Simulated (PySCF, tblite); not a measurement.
# CF3 radical: changes of charge, part 2 of 3

tblite 0.8.0 and PySCF 2.14.0. Atoms count from 0.

## 15. Single point (CF3−): wB97X-D3(BJ)/ma-def2-TZVP

Geometry: PBE0-D3(BJ)/ma-def2-SVP, that of another charge or spin state.

Job settings and geometry (Å):

```
{"job": {"kind": "sp", "xc": "wB97X", "basis": "ma-def2-TZVP", "d3": "d3bj", "grid": 2}, "charge": -1, "multiplicity": 1}
F     -0.211023     1.236212    -0.100922
C      0.012935     0.001807     0.281763
F     -0.958301    -0.799630    -0.084912
F      1.176885    -0.428888    -0.141616
```

The program printed:

```text
coarse grid: 4344 points
cycle   1  E = -337.6370139909  dE =  6.742e-01  |g| = 8.000e-01  |ddm| = 1.928e+00
cycle   2  E = -337.6648528035  dE = -2.784e-02  |g| = 8.255e-01  |ddm| = 1.667e+00
cycle   3  E = -337.7499357758  dE = -8.508e-02  |g| = 5.495e-02  |ddm| = 3.498e-01
cycle   4  E = -337.7513408006  dE = -1.405e-03  |g| = 1.860e-02  |ddm| = 2.107e-01
cycle   5  E = -337.7517428651  dE = -4.021e-04  |g| = 1.404e-02  |ddm| = 2.172e-01
cycle   6  E = -337.7518265218  dE = -8.366e-05  |g| = 3.168e-03  |ddm| = 6.912e-02
cycle   7  E = -337.7518381358  dE = -1.161e-05  |g| = 1.334e-03  |ddm| = 5.160e-02
cycle   8  E = -337.7518395107  dE = -1.375e-06  |g| = 3.088e-04  |ddm| = 2.050e-02
final grid: 46024 points
cycle   9  E = -337.7585023626  dE = -5.059e-05  |g| = 7.547e-03  |ddm| = 2.519e-02
cycle  10  E = -337.7585028152  dE = -4.526e-07  |g| = 7.193e-03  |ddm| = 8.887e-03
cycle  11  E = -337.7585090302  dE = -6.215e-06  |g| = 3.331e-04  |ddm| = 4.953e-03
cycle  12  E = -337.7585090473  dE = -1.711e-08  |g| = 1.951e-04  |ddm| = 1.971e-03
cycle  13  E = -337.7585090551  dE = -7.788e-09  |g| = 2.071e-05  |ddm| = 2.067e-04
converged SCF energy = -337.7585090551
```

Wall time 2.2 s (1 thread of Arm Neoverse V1, shared host); peak memory 0.49 GiB.

## 16. Geometry optimisation with GFN2-xTB

This step treats CF₃−, `F[C-](F)F`.

Job settings and geometry (Å):

```
{"job": {"kind": "relax", "xc": "GFN2-xTB", "basis": "xTB"}, "charge": -1, "multiplicity": 1}
F     -0.194800     1.230100    -0.106200
C      0.002200     0.010500     0.258700
F     -0.940900    -0.807200    -0.081700
F      1.174400    -0.414300    -0.162200
```

The program printed:

```text
step      E/eV     max force
  0    -447.83347   10.392
  1    -449.39952    1.321
  2    -449.44351    0.721
  3    -449.49166    0.400
  4    -449.49696    0.222
  5    -449.49837    0.048
  6    -449.49843    0.038
  7    -449.49858    0.009
```

Step by step:

| step | energy from step 0 (eV) | largest force (eV/Å) |
| --- | --- | --- |
| 0 | 0.0000 | 10.3919 |
| 1 | -1.5661 | 1.3208 |
| 2 | -1.6100 | 0.7212 |
| 3 | -1.6582 | 0.4001 |
| 4 | -1.6635 | 0.2215 |
| 5 | -1.6649 | 0.0484 |
| 6 | -1.6650 | 0.0381 |
| 7 | -1.6651 | 0.0092 |

Distances of close pairs at the start and the end, largest changes first:

| bond | before (Å) | after (Å) | change (Å) |
| --- | --- | --- | --- |
| F0–C1 | 1.288 | 1.433 | +0.145 |
| C1–F2 | 1.294 | 1.433 | +0.139 |
| C1–F3 | 1.316 | 1.433 | +0.117 |

The final coordinates are the input of the step that follows.

## 17. Infrared spectrum with GFN2-xTB

Job settings and geometry (Å):

```
{"job": {"kind": "ir", "xc": "GFN2-xTB", "basis": "xTB"}, "charge": -1, "multiplicity": 1}
F     -0.218065     1.262072    -0.176997
C      0.026462     0.004166     0.465073
F     -0.971631    -0.816861    -0.153053
F      1.204198    -0.430331    -0.226419
```

The program printed:

```text
mode    cm-1     km/mol
  1     396.1      0.51
  2     396.3      0.50
  3     535.8     10.93
  4     768.9    302.99
  5     770.0    303.28
  6     988.5     26.67
ZPE 23.062  H(298)-E 35.705  G(298)-E -43.449 kJ/mol  S 265.48 J/(mol K)
```

The strongest bands and the atoms that carry them (share of the mass-weighted mode):

| cm⁻¹ | km/mol | atoms |
| --- | --- | --- |
| 396 | 0.5 | F2 36 %, F0 33 %, F3 27 % |
| 396 | 0.5 | F3 37 %, F0 32 %, F2 28 % |
| 536 | 10.9 | F3 28 %, F2 28 %, F0 28 %, C1 15 % |
| 769 | 303.0 | C1 73 %, F0 14 %, F3 12 % |
| 770 | 303.3 | C1 73 %, F2 17 % |
| 988 | 26.7 | C1 68 %, F2 11 %, F3 11 %, F0 11 % |

## 18. Relaxing the molecule at PBE0-D3(BJ)/ma-def2-SVP

This step treats CF₃−, `F[C-](F)F`.

Job settings and geometry (Å):

```
{"job": {"xc": "PBE0", "basis": "ma-def2-SVP", "d3": "d3bj", "grid": 1, "kind": "geom"}, "charge": -1, "multiplicity": 1}
F     -0.218065     1.262072    -0.176997
C      0.026462     0.004166     0.465073
F     -0.971631    -0.816861    -0.153053
F      1.204198    -0.430331    -0.226419
```

The program printed:

```text
step   0  E = -337.05329375  max force = 0.011650
step   1  E = -337.05315053  max force = 0.018723
step   2  E = -337.05405580  max force = 0.002624
step   3  E = -337.05407002  max force = 0.000556
step   4  E = -337.05407193  max force = 0.000170
optimisation converged
```

Run time: 4.8 s. Hardware: 1 thread of Arm Neoverse V1, shared host.

Step by step: (the energy doesn't fall at every step)

| step | energy from step 0 (eV) | largest force component (eV/Å) |
| --- | --- | --- |
| 0 | 0.0000 | 0.5991 |
| 1 | 0.0039 | 0.9628 |
| 2 | -0.0207 | 0.1349 |
| 3 | -0.0211 | 0.0286 |
| 4 | -0.0212 | 0.0087 |

Distances of close pairs at the start and the end, largest changes first:

| bond | before (Å) | after (Å) | change (Å) |
| --- | --- | --- | --- |
| F0–C1 | 1.433 | 1.417 | -0.016 |
| C1–F3 | 1.433 | 1.418 | -0.015 |
| C1–F2 | 1.433 | 1.418 | -0.015 |

The next job starts from the end point, and lists it.

| at the end point | value |
| --- | --- |
| point group (found at 0.08 Å tolerance) | C3v |
| rotational constants (GHz, main isotopes) | 10.282, 10.275, 5.635 |

## 19. Harmonic vibrations (CF₃−, F[C-](F)F): PBE0-D3(BJ)/ma-def2-SVP

Job settings and geometry (Å):

```
{"job": {"xc": "PBE0", "basis": "ma-def2-SVP", "d3": "d3bj", "grid": 2, "kind": "hessian"}, "charge": -1, "multiplicity": 1}
F     -0.226335     1.238006    -0.176042
C      0.027937     0.003384     0.472102
F     -0.947685    -0.811210    -0.156182
F      1.187048    -0.411133    -0.231274
```

The program printed:

```text
coarse grid: 4344 points
cycle   1  E = -336.9119978677  dE =  1.951e-01  |g| = 7.278e-01  |ddm| = 2.208e+00
cycle   2  E = -336.8108114586  dE =  1.012e-01  |g| = 1.106e+00  |ddm| = 1.294e+00
cycle   3  E = -337.0063915912  dE = -1.956e-01  |g| = 4.263e-02  |ddm| = 6.556e-01
cycle   4  E = -337.0067709089  dE = -3.793e-04  |g| = 1.843e-02  |ddm| = 1.167e-01
cycle   5  E = -337.0068644896  dE = -9.358e-05  |g| = 5.423e-03  |ddm| = 5.163e-02
cycle   6  E = -337.0068709456  dE = -6.456e-06  |g| = 4.828e-04  |ddm| = 9.142e-03
final grid: 46024 points
cycle   7  E = -337.0540413225  dE = -1.680e-05  |g| = 6.770e-03  |ddm| = 1.593e-02
cycle   8  E = -337.0540316194  dE =  9.703e-06  |g| = 1.023e-02  |ddm| = 1.560e-02
cycle   9  E = -337.0540503583  dE = -1.874e-05  |g| = 3.248e-04  |ddm| = 7.955e-03
cycle  10  E = -337.0540503810  dE = -2.274e-08  |g| = 1.603e-04  |ddm| = 9.788e-04
cycle  11  E = -337.0540503871  dE = -6.071e-09  |g| = 2.483e-05  |ddm| = 3.584e-04
cycle  12  E = -337.0540503872  dE = -1.281e-10  |g| = 1.002e-05  |ddm| = 4.390e-05
cycle  13  E = -337.0540503872  dE = -1.671e-11  |g| = 1.773e-06  |ddm| = 8.248e-06
converged SCF energy = -337.0540503872

mode    cm-1
  1     468.5
  2     468.7
  3     638.2
  4     813.4
  5     814.1
  6     992.3
ZPE 25.092  H(298)-E 37.172  G(298)-E -40.949 kJ/mol  S 262.02 J/(mol K)
```

Wall time 17 s (1 thread of Arm Neoverse V1, shared host); peak memory 0.9 GiB.

Zero-point energy 25.09 kJ/mol (xTB gave 23.06).

## 20. Single point (CF₃ radical): wB97X-D3(BJ)/ma-def2-TZVP

Geometry: PBE0-D3(BJ)/ma-def2-SVP, that of another charge or spin state.

Job settings and geometry (Å):

```
{"job": {"kind": "sp", "xc": "wB97X", "basis": "ma-def2-TZVP", "d3": "d3bj", "grid": 2}, "charge": 0, "multiplicity": 2}
F     -0.226335     1.238006    -0.176042
C      0.027937     0.003384     0.472102
F     -0.947685    -0.811210    -0.156182
F      1.187048    -0.411133    -0.231274
```

The program printed:

```text
coarse grid: 4344 points
cycle   1  E = -337.4799396137  dE =  3.485e-01  |g| = 7.219e-01  |ddm| = 1.063e+00
cycle   2  E = -337.3795960184  dE =  1.003e-01  |g| = 1.011e+00  |ddm| = 7.807e-01
cycle   3  E = -337.6890015806  dE = -3.094e-01  |g| = 4.660e-02  |ddm| = 3.800e-01
cycle   4  E = -337.6901399363  dE = -1.138e-03  |g| = 1.688e-02  |ddm| = 4.545e-02
cycle   5  E = -337.6903904996  dE = -2.506e-04  |g| = 4.723e-03  |ddm| = 2.475e-02
cycle   6  E = -337.6904275698  dE = -3.707e-05  |g| = 1.621e-03  |ddm| = 1.069e-02
cycle   7  E = -337.6904314233  dE = -3.854e-06  |g| = 6.106e-04  |ddm| = 2.807e-03
final grid: 46024 points
cycle   8  E = -337.7019678231  dE = -5.932e-05  |g| = 4.210e-03  |ddm| = 1.122e-02
cycle   9  E = -337.7019684797  dE = -6.566e-07  |g| = 3.839e-03  |ddm| = 2.819e-03
cycle  10  E = -337.7019721458  dE = -3.666e-06  |g| = 6.123e-04  |ddm| = 1.451e-03
cycle  11  E = -337.7019723152  dE = -1.694e-07  |g| = 1.719e-04  |ddm| = 3.904e-04
cycle  12  E = -337.7019723452  dE = -2.998e-08  |g| = 6.202e-05  |ddm| = 1.929e-04
cycle  13  E = -337.7019723521  dE = -6.931e-09  |g| = 2.032e-05  |ddm| = 1.233e-04
converged SCF energy = -337.7019723521
```

Run time: 4.7 s. Hardware: 1 thread of Arm Neoverse V1, shared host; peak memory 0.5 GiB.

## 21. Single point (CF3−, F[C-](F)F): wB97X-D3(BJ)/ma-def2-TZVP

Geometry: PBE0-D3(BJ)/ma-def2-SVP.

Job settings and geometry (Å):

```
{"job": {"kind": "sp", "xc": "wB97X", "basis": "ma-def2-TZVP", "d3": "d3bj", "grid": 2}, "charge": -1, "multiplicity": 1}
F     -0.226335     1.238006    -0.176042
C      0.027937     0.003384     0.472102
F     -0.947685    -0.811210    -0.156182
F      1.187048    -0.411133    -0.231274
```

The program printed:

```text
coarse grid: 4344 points
cycle   1  E = -337.6563678728  dE =  1.721e-01  |g| = 9.160e-01  |ddm| = 1.517e+00
cycle   2  E = -337.6355615653  dE =  2.081e-02  |g| = 1.095e+00  |ddm| = 8.998e-01
cycle   3  E = -337.7960586143  dE = -1.605e-01  |g| = 3.969e-02  |ddm| = 3.875e-01
cycle   4  E = -337.7968714493  dE = -8.128e-04  |g| = 1.392e-02  |ddm| = 9.979e-02
cycle   5  E = -337.7970481107  dE = -1.767e-04  |g| = 4.532e-03  |ddm| = 5.779e-02
cycle   6  E = -337.7970696220  dE = -2.151e-05  |g| = 1.161e-03  |ddm| = 2.514e-02
cycle   7  E = -337.7970706037  dE = -9.817e-07  |g| = 5.610e-04  |ddm| = 5.540e-03
final grid: 46024 points
cycle   8  E = -337.8087781298  dE = -5.756e-05  |g| = 6.066e-03  |ddm| = 1.856e-02
cycle   9  E = -337.8087788886  dE = -7.588e-07  |g| = 5.501e-03  |ddm| = 5.270e-03
cycle  10  E = -337.8087825515  dE = -3.663e-06  |g| = 6.180e-04  |ddm| = 2.070e-03
cycle  11  E = -337.8087826193  dE = -6.781e-08  |g| = 1.784e-04  |ddm| = 4.391e-04
cycle  12  E = -337.8087826287  dE = -9.409e-09  |g| = 4.143e-05  |ddm| = 2.484e-04
converged SCF energy = -337.8087826287
```

Run time: 3.2 s. Hardware: 1 thread of Arm Neoverse V1, shared host; peak memory 0.49 GiB.

## 22. Single point (CF3− (triplet)): wB97X-D3(BJ)/ma-def2-TZVP

Geometry: PBE0-D3(BJ)/ma-def2-SVP, that of another charge or spin state.

Job settings and geometry (Å):

```
{"job": {"kind": "sp", "xc": "wB97X", "basis": "ma-def2-TZVP", "d3": "d3bj", "grid": 2}, "charge": -1, "multiplicity": 3}
F     -0.211023     1.236212    -0.100922
C      0.012935     0.001807     0.281763
F     -0.958301    -0.799630    -0.084912
F      1.176885    -0.428888    -0.141616
```

The program printed:

```text
coarse grid: 4344 points
cycle   1  E = -337.5535427287  dE =  7.577e-01  |g| = 6.219e-01  |ddm| = 2.035e+01
cycle   2  E = -337.5553131987  dE = -1.770e-03  |g| = 6.918e-01  |ddm| = 1.610e+00
cycle   3  E = -337.6899954083  dE = -1.347e-01  |g| = 4.162e-02  |ddm| = 6.466e-01
cycle   4  E = -337.6908664246  dE = -8.710e-04  |g| = 1.398e-02  |ddm| = 5.862e-01
cycle   5  E = -337.6910708478  dE = -2.044e-04  |g| = 3.440e-03  |ddm| = 3.582e-01
cycle   6  E = -337.6910976947  dE = -2.685e-05  |g| = 1.233e-03  |ddm| = 1.342e-01
cycle   7  E = -337.6911065198  dE = -8.825e-06  |g| = 6.960e-04  |ddm| = 6.850e-02
final grid: 46024 points
cycle   8  E = -337.6980371724  dE = -5.618e-05  |g| = 5.198e-03  |ddm| = 5.902e-02
cycle   9  E = -337.6980417445  dE = -4.572e-06  |g| = 5.045e-03  |ddm| = 4.710e-02
cycle  10  E = -337.6980498916  dE = -8.147e-06  |g| = 6.783e-04  |ddm| = 2.438e-02
cycle  11  E = -337.6980530639  dE = -3.172e-06  |g| = 5.308e-04  |ddm| = 4.066e-02
cycle  12  E = -337.6980580270  dE = -4.963e-06  |g| = 4.710e-04  |ddm| = 7.402e-02
cycle  13  E = -337.6980709275  dE = -1.290e-05  |g| = 3.022e-04  |ddm| = 2.747e-01
cycle  14  E = -337.6980753258  dE = -4.398e-06  |g| = 1.989e-04  |ddm| = 1.732e-01
cycle  15  E = -337.6980774435  dE = -2.118e-06  |g| = 4.793e-05  |ddm| = 2.144e-01
cycle  16  E = -337.6980774767  dE = -3.317e-08  |g| = 1.036e-05  |ddm| = 3.036e-02
cycle  17  E = -337.6980774769  dE = -2.299e-10  |g| = 2.586e-06  |ddm| = 1.231e-03
converged SCF energy = -337.6980774769
```

Run time: 6.2 s. Hardware: 1 thread of Arm Neoverse V1, shared host; peak memory 0.5 GiB.

## 23. Changes of charge: wB97X-D3(BJ)/ma-def2-TZVP

This step combines the energies above: geometries from PBE0-D3(BJ)/ma-def2-SVP, zero-point and thermal terms from PBE0-D3(BJ)/ma-def2-SVP.

Job settings and geometry (Å):

```
{"job": {"kind": "rx", "dirs": [1, -1], "geom": {"xc": "PBE0", "basis": "ma-def2-SVP", "d3": "d3bj", "grid": 1}, "hess": 1, "level": {"xc": "wB97X", "basis": "ma-def2-TZVP", "d3": "d3bj"}}, "charge": 0, "multiplicity": 2}
F     -0.211023     1.236212    -0.100922
C      0.012935     0.001807     0.281763
F     -0.958301    -0.799630    -0.084912
F      1.176885    -0.428888    -0.141616
```

Output (the driver's rows laid out field by field):

```text
ionisation and electron attachment, wB97X-D3(BJ)/ma-def2-TZVP // PBE0-D3(BJ)/ma-def2-SVP

row 1
  change                  oxidation
  charge                  1
  multiplicity            1
  vertical_ev             11.0574
  vertical_s2             0.0
  formula                 CF3
  smiles                  FC(F)=[F+]
  kept                    yes
  pieces                  1
  point_group             D3h
  adiabatic_electronic_ev 9.0612
  adiabatic_ev            9.1286
  free_energy_ev          9.1683
  s2                      0.0
  bonds_moved             1 2 1.312 1.229; 0 1 1.312 1.229; 1 3 1.311 1.229
  charge_moved            1 C 0.44; 0 F 0.187; 2 F 0.187; 3 F 0.187
  vertical_back_ev        7.178
  relaxation_parent_ev    1.8831
  relaxation_ion_ev       1.9962
  reorganisation_ev       3.8793

row 2
  change                  oxidation
  charge                  1
  multiplicity            3
  vertical_ev             15.9144
  vertical_s2             2.008
  not_relaxed             yes

row 3
  change                  reduction
  charge                  -1
  multiplicity            1
  vertical_ev             0.3543
  vertical_s2             0.0
  formula                 CF3
  smiles                  F[C-](F)F
  kept                    yes
  pieces                  1
  point_group             C3v
  adiabatic_electronic_ev 1.7223
  adiabatic_ev            1.8005
  free_energy_ev          1.7871
  s2                      0.0
  bonds_moved             1 3 1.311 1.418; 1 2 1.312 1.418; 0 1 1.312 1.417
  charge_moved            1 C -0.528; 3 F -0.158; 2 F -0.157; 0 F -0.157
  vertical_back_ev        2.9065
  relaxation_parent_ev    1.1842
  relaxation_ion_ev       1.368
  reorganisation_ev       2.5522

row 4
  change                  reduction
  charge                  -1
  multiplicity            3
  vertical_ev             -1.2902
  vertical_s2             2.002
  unbound                 yes
```

Wall time 2 min (1 thread of Arm Neoverse V1, shared host); peak memory 0.5 GiB.

Energy taken up on oxidation, or given off on reduction (eV; adiabatic with zero-point energy):

| change | product | vertical | adiabatic | free energy | reorganisation | ⟨S²⟩ |
| --- | --- | --- | --- | --- | --- | --- |
| oxidation (multiplicity 1) | FC(F)=[F+] | 11.06 | 9.13 | 9.17 | 3.88 | 0.00 |
| oxidation (multiplicity 3) | – | 15.91 | – | – | – | – |
| reduction (multiplicity 1) | F[C-](F)F | 0.35 | 1.80 | 1.79 | 2.55 | 0.00 |
| reduction (multiplicity 3) | – | -1.29 | – | – | – | – |

On oxidation to multiplicity 1 charge changes most on C1 (+0.44 e), F0 (+0.19 e), F2 (+0.19 e); the bond C1–F2 goes from 1.312 to 1.229 Å.

On reduction to multiplicity 1 charge changes most on C1 (-0.53 e), F3 (-0.16 e), F2 (-0.16 e); the bond C1–F3 goes from 1.311 to 1.418 Å.

## 24. Single point (CF3 radical): TPSSh-D3(BJ)/def2-SV(P)

Geometry: PBE0-D3(BJ)/ma-def2-SVP.

Job settings and geometry (Å):

```
{"job": {"kind": "sp", "xc": "TPSSh", "basis": "def2-SV(P)", "d3": "d3bj", "grid": 3}, "charge": 0, "multiplicity": 2}
F     -0.211023     1.236212    -0.100922
C      0.012935     0.001807     0.281763
F     -0.958301    -0.799630    -0.084912
F      1.176885    -0.428888    -0.141616
```

The program printed:

```text
coarse grid: 21080 points
cycle   1  E = -337.1823182070  dE =  6.528e-01  |g| = 5.819e-01  |ddm| = 1.647e+00
cycle   2  E = -336.9916064389  dE =  1.907e-01  |g| = 9.607e-01  |ddm| = 9.350e-01
cycle   3  E = -337.2969106092  dE = -3.053e-01  |g| = 2.994e-02  |ddm| = 5.909e-01
cycle   4  E = -337.2972451413  dE = -3.345e-04  |g| = 6.770e-03  |ddm| = 2.988e-02
cycle   5  E = -337.2972665189  dE = -2.138e-05  |g| = 1.858e-03  |ddm| = 9.864e-03
cycle   6  E = -337.2972682441  dE = -1.725e-06  |g| = 5.906e-04  |ddm| = 2.062e-03
final grid: 56904 points
cycle   7  E = -337.2973570851  dE = -1.224e-07  |g| = 5.356e-04  |ddm| = 1.204e-03
cycle   8  E = -337.2973569934  dE =  9.167e-08  |g| = 7.817e-04  |ddm| = 9.030e-04
cycle   9  E = -337.2973572015  dE = -2.081e-07  |g| = 9.087e-05  |ddm| = 5.203e-04
cycle  10  E = -337.2973572045  dE = -3.057e-09  |g| = 2.272e-05  |ddm| = 8.616e-05
converged SCF energy = -337.2973572045
```

Run time: 2.5 s. Hardware: 1 thread of Arm Neoverse V1, shared host.

## 25. Single point (CF3+): TPSSh-D3(BJ)/def2-SV(P)

Geometry: PBE0-D3(BJ)/ma-def2-SVP, that of another charge or spin state.

Job settings and geometry (Å):

```
{"job": {"kind": "sp", "xc": "TPSSh", "basis": "def2-SV(P)", "d3": "d3bj", "grid": 3}, "charge": 1, "multiplicity": 1}
F     -0.211023     1.236212    -0.100922
C      0.012935     0.001807     0.281763
F     -0.958301    -0.799630    -0.084912
F      1.176885    -0.428888    -0.141616
```

The program printed:

```text
coarse grid: 21080 points
cycle   1  E = -336.6633457498  dE =  1.172e+00  |g| = 1.042e+00  |ddm| = 2.169e+00
cycle   2  E = -335.8655138444  dE =  7.978e-01  |g| = 2.405e+00  |ddm| = 2.193e+00
cycle   3  E = -336.8989444024  dE = -1.033e+00  |g| = 9.662e-02  |ddm| = 1.485e+00
cycle   4  E = -336.9002820699  dE = -1.338e-03  |g| = 3.885e-02  |ddm| = 7.839e-02
cycle   5  E = -336.9005019286  dE = -2.199e-04  |g| = 5.801e-03  |ddm| = 2.001e-02
cycle   6  E = -336.9005082860  dE = -6.357e-06  |g| = 2.634e-03  |ddm| = 4.683e-03
final grid: 56904 points
cycle   7  E = -336.9005940987  dE =  5.429e-06  |g| = 6.155e-03  |ddm| = 5.468e-03
cycle   8  E = -336.9005645237  dE =  2.957e-05  |g| = 1.431e-02  |ddm| = 1.259e-02
cycle   9  E = -336.9006007967  dE = -3.627e-05  |g| = 3.209e-04  |ddm| = 8.825e-03
cycle  10  E = -336.9006008144  dE = -1.777e-08  |g| = 2.383e-05  |ddm| = 1.963e-04
cycle  11  E = -336.9006008145  dE = -1.045e-10  |g| = 3.007e-06  |ddm| = 1.717e-05
converged SCF energy = -336.9006008145
```

Run time: 1.6 s. Hardware: 1 thread of Arm Neoverse V1, shared host.

## 26. Single point (CF₃ radical): TPSSh-D3(BJ)/def2-SV(P)

Geometry: PBE0-D3(BJ)/ma-def2-SVP, that of another charge or spin state.

Job settings and geometry (Å):

```
{"job": {"kind": "sp", "xc": "TPSSh", "basis": "def2-SV(P)", "d3": "d3bj", "grid": 3}, "charge": 0, "multiplicity": 2}
F      0.681714    -1.023476    -0.075797
C      0.010597     0.004672    -0.022882
F      0.562116     1.102232    -0.050954
F     -1.213451    -0.064356     0.058219
```

The program printed:

```text
coarse grid: 21080 points
cycle   1  E = -337.1512529866  dE =  1.056e+00  |g| = 4.982e-01  |ddm| = 1.804e+00
cycle   2  E = -337.0799094908  dE =  7.134e-02  |g| = 6.913e-01  |ddm| = 7.156e-01
cycle   3  E = -337.2280194466  dE = -1.481e-01  |g| = 1.770e-02  |ddm| = 4.248e-01
cycle   4  E = -337.2281809109  dE = -1.615e-04  |g| = 3.337e-03  |ddm| = 2.464e-02
cycle   5  E = -337.2281893540  dE = -8.443e-06  |g| = 6.101e-04  |ddm| = 5.498e-03
final grid: 56904 points
cycle   6  E = -337.2283094493  dE = -3.413e-07  |g| = 3.131e-04  |ddm| = 9.910e-04
cycle   7  E = -337.2283094626  dE = -1.327e-08  |g| = 3.658e-04  |ddm| = 5.403e-04
cycle   8  E = -337.2283095057  dE = -4.312e-08  |g| = 6.374e-05  |ddm| = 2.399e-04
cycle   9  E = -337.2283095078  dE = -2.111e-09  |g| = 3.066e-05  |ddm| = 8.137e-05
converged SCF energy = -337.2283095078
```

Run time: 2.4 s. Hardware: 1 thread of Arm Neoverse V1, shared host.

## 27. Single point (CF₃+, FC(F)=[F+]): TPSSh-D3(BJ)/def2-SV(P)

Geometry: PBE0-D3(BJ)/ma-def2-SVP.

Job settings and geometry (Å):

```
{"job": {"kind": "sp", "xc": "TPSSh", "basis": "def2-SV(P)", "d3": "d3bj", "grid": 3}, "charge": 1, "multiplicity": 1}
F      0.681714    -1.023476    -0.075797
C      0.010597     0.004672    -0.022882
F      0.562116     1.102232    -0.050954
F     -1.213451    -0.064356     0.058219
```

The program printed:

```text
coarse grid: 21080 points
cycle   1  E = -336.8146247083  dE =  1.393e+00  |g| = 9.039e-01  |ddm| = 2.274e+00
cycle   2  E = -336.5763022285  dE =  2.383e-01  |g| = 1.547e+00  |ddm| = 1.573e+00
cycle   3  E = -336.9685083046  dE = -3.922e-01  |g| = 9.329e-02  |ddm| = 9.738e-01
cycle   4  E = -336.9697690029  dE = -1.261e-03  |g| = 1.363e-02  |ddm| = 6.204e-02
cycle   5  E = -336.9697986193  dE = -2.962e-05  |g| = 1.083e-03  |ddm| = 1.010e-02
cycle   6  E = -336.9697988034  dE = -1.841e-07  |g| = 4.998e-04  |ddm| = 9.930e-04
final grid: 56904 points
cycle   7  E = -336.9699178247  dE =  1.037e-07  |g| = 9.852e-04  |ddm| = 9.169e-04
cycle   8  E = -336.9699174076  dE =  4.172e-07  |g| = 1.869e-03  |ddm| = 1.628e-03
cycle   9  E = -336.9699179850  dE = -5.774e-07  |g| = 5.391e-05  |ddm| = 1.069e-03
cycle  10  E = -336.9699179855  dE = -4.407e-10  |g| = 6.750e-06  |ddm| = 3.188e-05
converged SCF energy = -336.9699179855
```

Run time: 1.4 s. Hardware: 1 thread of Arm Neoverse V1, shared host.

(Continued in part 3 of 3.)
